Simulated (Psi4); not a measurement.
**U-wB97X-D/6-311G(d,p) (sweep point 6) run of AlNH3O (SMILES [NH2][Al][OH])**

What is the vertical ionisation energy of AlNH3O at U-wB97X-D/6-311G** (sweep point 6)? 

Program for the calculation: Psi4 1.11.

## Step 1: The structure to begin with

AlNH3O: 6 atoms, total charge 0, spin state doublet. As SMILES, `[NH2][Al][OH]`. The coordinates come from a PBE0-D4/def2-TZVP relaxation. This is one conformer, not always the lowest.

Bond lengths: N1–Al2 1.769 Å, Al2–O3 1.705 Å, N1–H4 1.009 Å, N1–H5 1.006 Å, O3–H6 0.956 Å. Angles: N1–Al2–O3 116.1°, Al2–N1–H4 124.1°, Al2–N1–H5 125.0°, Al2–O3–H6 122.8°, H4–N1–H5 110.9°.

## Step 2: A single-point energy at U-wB97X-D/6-311G(d,p) (sweep point 6)

job.inp

```
memory 1600 MB

molecule m {
  0 2
  N     -1.74591797     0.45391222    -1.43770364
  Al     1.12476499     1.13629232     0.13360364
  O      2.25652197    -1.16879561     2.08096641
  H     -2.71043418    -1.17843321    -1.24192801
  H     -2.63560103     1.62818803    -2.63956945
  H      3.79022369    -0.99229519     3.01751468
  units bohr
  symmetry c1
}

set basis 6-311G**
set reference uks
set puream true
set scf_type pk
set dft_radial_points 99
set dft_spherical_points 590
set maxiter 150

E, wfn = energy("wb97x-d", return_wfn=True)
```

On the command line:

```
$ psi4 -n 1 job.inp job.out
```

job.out, shortened:

```text
[...]
  Running in c1 symmetry.
[...]
  Nuclear repulsion =   93.731213377113235
[...]
  Multiplicity = 2
[...]
  Nalpha       = 16
  Nbeta        = 15
[...]
    Number of basis functions: 80
[...]
   @UKS iter   1:  -373.82133850077031   -5.50911e-01   1.31307e-02 DIIS/ADIIS
[...]
   @UKS iter   9:  -374.24632306270661   -1.32322e-07   7.49708e-07 DIIS
[...]
   @S^2 Observed:                7.515345931E-01
[...]
    Orbital Energies [Eh]
    ---------------------
    Alpha Occupied:
       1A    -56.156270     2A    -19.212389     3A    -14.387471
       4A     -4.232049     5A     -2.773159     6A     -2.772191
       7A     -2.768247     8A     -1.063819     9A     -0.915990
      10A     -0.582675    11A     -0.554273    12A     -0.492177
      13A     -0.430983    14A     -0.399834    15A     -0.333661
      16A     -0.268043
    Alpha Virtual:
      17A      0.058348    18A      0.079000    19A      0.103783
      20A      0.150279    21A      0.170684    22A      0.199479
      23A      0.210367    24A      0.231391    25A      0.268010
[...]
  @UKS Final Energy:  -374.24632306270661
   => Energetics <=
    Nuclear Repulsion Energy =             93.7312133771132352
    One-Electron Energy =                -704.4170227481714619
    Two-Electron Energy =                 261.5772227967780736
    DFT Exchange-Correlation Energy =     -25.1369058902384808
    Empirical Dispersion Energy =          -0.0008305981879761
    VV10 Nonlocal Energy =                  0.0000000000000000
    Total Energy =                       -374.2463230627066082
[...]
 Multipole Moments:
 ------------------------------------------------------------------------------------
     Multipole            Electronic (a.u.)      Nuclear  (a.u.)        Total (a.u.)
 ------------------------------------------------------------------------------------
 L = 1.  Multiply by 2.5417464519 to convert [e a0] to [Debye]
 Dipole X            :          2.0681892           -1.9880953            0.0800939
 Dipole Y            :          1.4613571           -1.1262401            0.3351170
 Dipole Z            :          0.6318160           -0.7510462           -0.1192302
 Magnitude           :                                                    0.3646016
[...]
```

It took 14 s on 1 thread of Intel Xeon Platinum 8488C (Sapphire Rapids), shared host; peak memory 0.92 GiB.

## Step 3: The singlet cation, same level

alh3no.inp

```
memory 1.6 GB

molecule {
  1 1
  N     -1.74591797     0.45391222    -1.43770364
  Al     1.12476499     1.13629232     0.13360364
  O      2.25652197    -1.16879561     2.08096641
  H     -2.71043418    -1.17843321    -1.24192801
  H     -2.63560103     1.62818803    -2.63956945
  H      3.79022369    -0.99229519     3.01751468
  units bohr
  symmetry c1
}

set puream true
set scf_type pk
set dft_radial_points 99
set dft_spherical_points 590

result, w = energy("wb97x-d/6-311G**", return_wfn=True)
print_variables()
```

On the command line:

```
$ psi4 -n 1 alh3no.inp alh3no.out
```

alh3no.out, shortened:

```text
[...]
  Running in c1 symmetry.
[...]
  Nuclear repulsion =   93.731213377113235
[...]
  Multiplicity = 1
[...]
  Nalpha       = 15
  Nbeta        = 15
[...]
    Number of basis functions: 80
[...]
   @RKS iter   1:  -373.56335354064919   -2.92926e-01   1.24484e-02 ADIIS/DIIS
[...]
   @RKS iter   9:  -373.95790044007259   -1.36372e-07   9.20197e-07 DIIS
[...]
    Orbital Energies [Eh]
    ---------------------
    Doubly Occupied:
       1A    -56.477510     2A    -19.465070     3A    -14.617426
       4A     -4.548696     5A     -3.089790     6A     -3.088686
       7A     -3.082293     8A     -1.301524     9A     -1.132179
      10A     -0.816262    11A     -0.766936    12A     -0.716830
      13A     -0.658586    14A     -0.634112    15A     -0.552565
[...]
  @RKS Final Energy:  -373.95790044007259
   => Energetics <=
    Nuclear Repulsion Energy =             93.7312133771132352
    One-Electron Energy =                -696.3694026261542831
    Two-Electron Energy =                 253.6698509926870884
    DFT Exchange-Correlation Energy =     -24.9887315855306973
    Empirical Dispersion Energy =          -0.0008305981879761
    VV10 Nonlocal Energy =                  0.0000000000000000
    Total Energy =                       -373.9579004400725921
[...]
 Multipole Moments:
 ------------------------------------------------------------------------------------
     Multipole            Electronic (a.u.)      Nuclear  (a.u.)        Total (a.u.)
 ------------------------------------------------------------------------------------
 L = 1.  Multiply by 2.5417464519 to convert [e a0] to [Debye]
 Dipole X            :          2.7931991           -1.9880953            0.8051038
 Dipole Y            :          2.8331095           -1.1262401            1.7068694
 Dipole Z            :          0.4099468           -0.7510462           -0.3410994
 Magnitude           :                                                    1.9177967
[...]
```

It took 11 s on 1 thread of Intel Xeon Platinum 8488C (Sapphire Rapids), shared host; peak memory 0.91 GiB.

## Step 4: What came out

At U-wB97X-D/6-311G** (sweep point 6):

| quantity | value |
| --- | --- |
| doublet AlNH3O: total energy | -374.24632 Eh |
| doublet AlNH3O: dipole moment | 0.93 D |
| doublet AlNH3O: HOMO energy (highest over α and β) | -7.29 eV |
| doublet AlNH3O: LUMO energy (lowest over α and β) | -1.13 eV |
| doublet AlNH3O: dispersion energy | -2.18 kJ/mol |
| doublet AlNH3O: ⟨S²⟩ | 0.752 |
| singlet cation: total energy | -373.95790 Eh |
| singlet cation: HOMO energy | -15.04 eV |
| singlet cation: LUMO energy | -8.10 eV |
| singlet cation: HOMO–LUMO gap | 6.93 eV |
| singlet cation: dispersion energy | -2.18 kJ/mol |
| vertical ionisation energy (to the singlet cation) | 7.848 eV |

What this shows: The vertical ionisation energy comes to 7.85 eV (181 kcal/mol). Only the singlet of the ionised species was computed; a triplet could lie lower.
